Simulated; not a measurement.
This script for vertical energies of changing the electron count of C₂H₅F, SMILES CCF with the program through its Python package holds a mistake.

Script `ip.py`:
```python
"""Vertical ionisation energy and electron affinity of C2H5F."""

from dataclasses import dataclass

import dft
from ase import Atoms


@dataclass
class Settings:
    basis_set: str = "def2-SVPD"
    functional: str = "pbe"
    vdw: str = "d3bj"
    filling: str = "fermi_dirac"
    sigma: float = 0.1


settings = Settings()


def energy(molecule, charge=0, unpaired=0):
    calc = (
        molecule.calculation()
        .basis(gaussian=settings.basis_set)
        .functional(settings.functional, dispersion=settings.vdw)
        .occupations(settings.filling, width=settings.sigma)
    )
    if charge:
        calc = calc.charge(charge)
    if unpaired:
        calc = calc.spin("collinear", total=unpaired)
    report = calc.run().report
    if report["published_state_doubts"]:
        print("  doubts:", report["published_state_doubts"])
    return report["free_energy_ev"]


def main() -> None:
    atoms = Atoms(["C", "C", "F", "H", "H", "H", "H", "H"], positions=[
        (-0.4058, 0.5167, -0.2457),
        (0.3601, -0.6115, 0.2335),
        (1.5828, -0.1709, 0.5205),
        (-1.3973, 0.2607, -0.5136),
        (0.0123, 0.9986, -1.1609),
        (-0.5028, 1.3573, 0.5073),
        (0.4749, -1.3812, -0.5285),
        (-0.0321, -1.0268, 1.1316),
    ])
    system = dft.Crystal.molecule_from_ase(atoms)

    # total-energy differences at one geometry
    parent = energy(system, 0, 0)
    cation = energy(system, 1, 1)
    print(f"E(N)   = {parent:.5f} eV")
    print(f"E(N-1) = {cation:.5f} eV  (1 unpaired)")
    print(f"vertical ionisation energy {cation - parent:.3f} eV")
    anion = energy(system, -1, 1)
    print(f"E(N+1) = {anion:.5f} eV  (1 unpaired)")
    print(f"vertical electron affinity {parent - anion:.3f} eV" + ("" if anion < parent else " (unbound in this basis)"))
    print(f"fundamental gap IP - EA = {cation + anion - 2 * parent:.3f} eV")


if __name__ == "__main__":
    main()
```

Output of `python ip.py`:
```text
Traceback (most recent call last):
  File "ip.py", line 64, in <module>
    main()
    ~~~~^^
  File "ip.py", line 52, in main
    parent = energy(system, 0, 0)
  File "ip.py", line 32, in energy
    report = calc.run().report
             ~~~~~~~~^^
  ...
dft.RefusalError: invalid value for `basis.gaussian`: such a run doesn't read scf.occupations; remove what it names
```
(Library frames cut from the traceback.)

What is wrong, and how is it mended?

The fault: in this program a Gaussian-basis run takes no smearing. The correction:

```diff
--- before
+++ after
@@ -13,4 +13,2 @@
     vdw: str = "d3bj"
-    filling: str = "fermi_dirac"
-    sigma: float = 0.1
 
@@ -25,3 +23,2 @@
         .functional(settings.functional, dispersion=settings.vdw)
-        .occupations(settings.filling, width=settings.sigma)
     )
```

With that change:

`python ip.py` gives:
```text
E(N)   = -4863.22235 eV
E(N-1) = -4851.79481 eV  (1 unpaired)
vertical ionisation energy 11.428 eV
E(N+1) = -4861.33085 eV  (1 unpaired)
vertical electron affinity -1.891 eV (unbound in this basis)
fundamental gap IP - EA = 13.319 eV
```

What to keep in mind:
- Total energies depend on the basis set; only differences at equal settings carry meaning.
- The geometry is a force-field or estimated start, not a minimum of this method, and the basis set is short of its limit. All parts are taken at fixed geometry, without zero-point energy. At an unrelaxed start these energies can be a whole eV from those at the minimum, and a small affinity can change sign.
- A negative electron affinity means that the anion is unbound here; its size hangs on the basis and tends to about zero as the basis grows, and so does its part in any gap built on it.
- The whole script took 14 s on 1 thread of Arm Neoverse V1 (shared host), peak memory 0.27 GiB.
